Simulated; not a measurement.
Input (wB97M-V/def2-TZVPD):

Input:
```yaml
crystal:
  periodic: [false, false, false]
  atoms:
    - {symbol: C, position_ang: [-0.00558322, 1.06374512, -0.38603103]}
    - {symbol: C, position_ang: [0.00619137, -1.03716485, -0.05773859]}
    - {symbol: C, position_ang: [-1.06341923, 0.06866804, 0.11781767]}
    - {symbol: C, position_ang: [1.06212711, 0.08115274, 0.12147835]}
    - {symbol: H, position_ang: [-0.01226405, 2.06753296, 0.06973792]}
    - {symbol: H, position_ang: [0.01023035, -1.42530440, -1.07919593]}
    - {symbol: H, position_ang: [0.00987292, -1.87345395, 0.65675121]}
    - {symbol: H, position_ang: [-1.32708106, 0.11676990, 1.20906634]}
    - {symbol: H, position_ang: [-2.01630986, -0.04998724, -0.42504701]}
    - {symbol: H, position_ang: [1.32144553, 0.13232640, 1.21362771]}
    - {symbol: H, position_ang: [2.01820998, -0.02628991, -0.41809864]}
basis:
  gaussian:
    orbitals: def2-TZVPD
hamiltonian:
  xc: {name: wB97M-V}
total_charge: -1
output: {forces: true}
```

End of the output:

```
integrals: 0.13 GiB planned
1053 factors; their error is unknown
integrals: 0.17 GiB planned
438 factors; integrals over basis functions are off by at most 2.7e-6 eV
mean field: 1.53 GiB planned
mean field evaluation 1: about -4256.1037 eV, gradient 3.0e1 eV
mean field evaluation 2: about -4256.2131 eV, gradient 3.1e1 eV
mean field evaluation 4: about -4258.6301 eV, gradient 6.5e-1 eV
mean field evaluation 8: about -4258.6438 eV, gradient 4.7e-2 eV
mean field evaluation 16: about -4258.6009 eV, gradient 1.1e-3 eV
mean field -4258.60091654 eV, -156.5006970996 hartree, gradient 4.0e-5 eV, S^2 0.000000; 0 other end points of the search recorded, 0 dependent functions left out
the calculation of the forces begins
reference -4258.60098198 eV, -156.5006995042 hartree; 16, 16 occupied and 195, 195 virtual orbitals, 1053 factors
Total energy: -4258.60098198 eV, -156.5006995042 hartree
Atom 0 at    -0.005583     1.063745    -0.386031 Å, force    -0.000555     0.078445     0.054647 eV/Å
Atom 1 at     0.006191    -1.037165    -0.057739 Å, force    -0.000494     0.066260     0.060660 eV/Å
Atom 2 at    -1.063419     0.068668     0.117818 Å, force    -0.090481    -0.121185     0.044448 eV/Å
Atom 3 at     1.062127     0.081153     0.121478 Å, force     0.091745    -0.120115     0.044761 eV/Å
Atom 4 at    -0.012264     2.067533     0.069738 Å, force     0.000470    -0.086790     0.023049 eV/Å
Atom 5 at     0.010230    -1.425304    -1.079196 Å, force    -0.000232     0.034385     0.017191 eV/Å
Atom 6 at     0.009873    -1.873454     0.656751 Å, force    -0.000150     0.037427    -0.040821 eV/Å
Atom 7 at    -1.327081     0.116770     1.209066 Å, force     0.083589     0.060421    -0.129476 eV/Å
Atom 8 at    -2.016310    -0.049987    -0.425047 Å, force     0.086310    -0.003635     0.027802 eV/Å
Atom 9 at     1.321446     0.132326     1.213628 Å, force    -0.083846     0.059437    -0.129764 eV/Å
Atom 10 at     2.018210    -0.026290    -0.418099 Å, force    -0.086357    -0.004649     0.027504 eV/Å
Dipole moment:     0.002922    -0.627479     0.443332 e Å
```
